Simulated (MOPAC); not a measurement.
**AM1 run of C2H3FO2 (SMILES OC(O)=CF)**

What is the vertical ionisation energy of C2H3FO2 at AM1? 

The results are computed with MOPAC 23.2.5.

2 further runs of the same task are left out: 2 set aside as unsound or not needed.

**1. The structure to begin with**

C2H3FO2: 8 atoms, total charge 0, spin state singlet. SMILES: `OC(O)=CF`. Geometry: optimised at AM1. This is one conformer, not always the lowest.

Bond lengths: O1–C2 1.368 Å, C2–O3 1.363 Å, C2–C4 1.356 Å, C4–F5 1.353 Å, O1–H6 0.969 Å, O3–H7 0.974 Å, C4–H8 1.096 Å. Angles: O1–C2–O3 108.9°, O1–C2–C4 128.6°, O3–C2–C4 122.5°, C2–C4–F5 120.7°, C2–O1–H6 108.6°, C2–O3–H7 108.0°, C2–C4–H8 123.4°, F5–C4–H8 115.9°.

**2. The harmonic vibrations at AM1**

run.mop reads:

```
FORCE THERMO(298,398,100) AM1 AUX(PRECISION=9) THREADS=1
job C2H3FO2

O      0.661510 +1     1.262990 +1     0.092204 +1
C      0.227153 +1    -0.032329 +1     0.157663 +1
O      1.127661 +1    -0.764286 +1     0.872862 +1
C     -0.897293 +1    -0.574965 +1    -0.372363 +1
F     -1.765845 +1     0.187259 +1    -1.076807 +1
H      0.018811 +1     1.779293 +1    -0.417988 +1
H      1.845833 +1    -0.169108 +1     1.151864 +1
H     -1.164278 +1    -1.632635 +1    -0.266919 +1
```

The run is started by

```console
mopac run.mop
```

run.out:

```text
MOPAC v23.2.5
AM1 CALCULATION RESULTS
[...]
           Empirical Formula: C2 H3 O2 F  =     8 atoms
      MOLECULAR POINT GROUP   :   Cs
[...]
 DIPOLE           X         Y         Z       TOTAL
 POINT-CHG.    -0.253     1.006     0.001     1.038
 HYBRID        -0.720    -0.388    -0.000     0.818
 SUM           -0.973     0.618     0.001     1.153
          GRADIENT NORM =   0.15619
[...]
          ZERO POINT ENERGY      34.379 KCAL/MOL
[...]
 FREQUENCY           226.40         C 4 -- F 5         +35.8% (110.4%)      0.0%
[...]
 FREQUENCY           250.99         O 1 -- C 2         +29.1% (214.7%)      0.4%
[...]
 FREQUENCY          1953.52         C 2 -- C 4         +38.9% ( 89.5%)     99.2%
[...]
 FREQUENCY          3208.58         C 4 -- H 8         +97.8% (100.0%)    100.0%
[...]
 FREQUENCY          3404.16         O 3 -- H 7         +99.4% ( 99.9%)     99.9%
[...]
 FREQUENCY          3435.60         O 1 -- H 6         +99.4% ( 99.9%)     99.9%
[...]
   TEMP. (K)   PARTITION FUNCTION   H.O.F.    ENTHALPY  HEAT CAPACITY ENTROPY
                                   KCAL/MOL   CAL/MOLE    CAL/K/MOL  CAL/K/MOL
 298.00  VIB.     0.4714D+01                  1594.7061    11.6509     8.4328
         ROT.     0.8219D+05                   888.2803     2.9808    25.4696
         INT.     0.3875D+06                  2482.9864    14.6317    33.9024
         TRA.     0.6665D+27                  1480.4672     4.9680    38.9768
         TOT.                     -131.153    3963.4535    19.5997    72.8792
 298.00  VIB.     0.4714D+01                  1594.7061    11.6509     8.4328
         ROT.     0.8219D+05                   888.2803     2.9808    25.4696
[...]
           FORCE CONSTANT IN CARTESIAN COORDINATES (Millidynes/A)
    ATOM   CHEMICAL       X               Y               Z
   NUMBER   SYMBOL  FORCE CONSTANT  FORCE CONSTANT  FORCE CONSTANT
      1       O       10.589280        8.112354        0.286929
      2       C       14.677950       16.420649        1.496225
      3       O        7.698717       11.064846        0.242608
      4       C       11.907711       14.918652        1.325669
      5       F        1.968617        9.513560        0.254108
      6       H        1.839576        5.890135        0.048637
      7       H        4.323241        3.465349        0.047927
      8       H        5.678679        0.949668        0.284576
[...]
 * JOB ENDED NORMALLY *
[...]
```

Run time: 0.14 s. Hardware: 1 thread of Arm Neoverse N1, shared host.

**3. The doublet cation: a single-point energy at AM1**

job.mop reads:

```
AM1 DISP UHF CHARGE=1 1SCF THREADS=1 AUX(PRECISION=6)
C2H3FO2, AM1

O      0.661510 1     1.262990 1     0.092204 1
C      0.227153 1    -0.032329 1     0.157663 1
O      1.127661 1    -0.764286 1     0.872862 1
C     -0.897293 1    -0.574965 1    -0.372363 1
F     -1.765845 1     0.187259 1    -1.076807 1
H      0.018811 1     1.779293 1    -0.417988 1
H      1.845833 1    -0.169108 1     1.151864 1
H     -1.164278 1    -1.632635 1    -0.266919 1
```

The run is started by

```console
mopac job.mop
```

job.out, shortened:

```text
MOPAC v23.2.5
AM1 CALCULATION RESULTS
[...]
           Empirical Formula: C2 H3 O2 F  =     8 atoms
      MOLECULAR POINT GROUP   :   Cs
[...]
     SCF FIELD WAS ACHIEVED
[...]
                              SUM =         71.90197 KCAL/MOL = FINAL HEAT OF FORMATION
          TOTAL ENERGY            =      -1414.77617 EV
          ELECTRONIC ENERGY       =      -3736.86477 EV
          CORE-CORE REPULSION     =       2322.08859 EV
          COSMO AREA              =         99.55 SQUARE ANGSTROMS
          COSMO VOLUME            =         82.22 CUBIC ANGSTROMS
          IONIZATION POTENTIAL    =         16.843179 EV
          ALPHA SOMO LUMO (EV)    =        -16.843 -6.769
          BETA  SOMO LUMO (EV)    =        -19.486 -8.545
          NO. OF ALPHA ELECTRONS  =         15
          NO. OF BETA  ELECTRONS  =         14
          MOLECULAR WEIGHT        =         78.0429         POINT GROUP:  Cs
[...]
              NET ATOMIC CHARGES AND DIPOLE CONTRIBUTIONS
  ATOM NO.   TYPE          CHARGE      No. of ELECS.   s-Pop       p-Pop
    1          O          -0.178731        6.1787     1.86462     4.31411
    2          C           0.313399        3.6866     1.23397     2.45263
    3          O          -0.112688        6.1127     1.86351     4.24918
    4          C           0.077377        3.9226     1.24236     2.68027
    5          F           0.019109        6.9809     1.91910     5.06179
    6          H           0.307180        0.6928     0.69282
    7          H           0.319237        0.6808     0.68076
    8          H           0.255116        0.7449     0.74488
 DIPOLE           X         Y         Z       TOTAL
 POINT-CHG.     0.854    -0.810     0.709     1.375
 HYBRID        -0.059     0.848    -0.246     0.885
 SUM            0.795     0.038     0.463     0.921
[...]
                    (S**2)  =    0.756401
[...]
 * JOB ENDED NORMALLY *
[...]
```

Run time: 0.04 s. Hardware: 1 thread of Arm Neoverse N1, shared host.

**4. Summary of results**

At AM1:

```
                                          quantity            value
                     run 2, AM1: heat of formation  -131.2 kcal/mol
            run 2, AM1: lowest harmonic wavenumber         226 cm⁻¹
           run 2, AM1: highest harmonic wavenumber        3436 cm⁻¹
                     run 2, AM1: zero-point energy     143.8 kJ/mol
                      doublet cation: total energy     -51.99207 Eh
        doublet cation: HOMO energy (over α and β)        -16.84 eV
        doublet cation: LUMO energy (over α and β)         -8.54 eV
                 doublet cation: heat of formation    71.9 kcal/mol
                              doublet cation: ⟨S²⟩            0.756
vertical ionisation energy (to the doublet cation)         8.805 eV
```

The vertical ionisation energy comes to 8.81 eV (203 kcal/mol). All 18 modes (run 2, AM1) are real, so the shape is a minimum at this level.
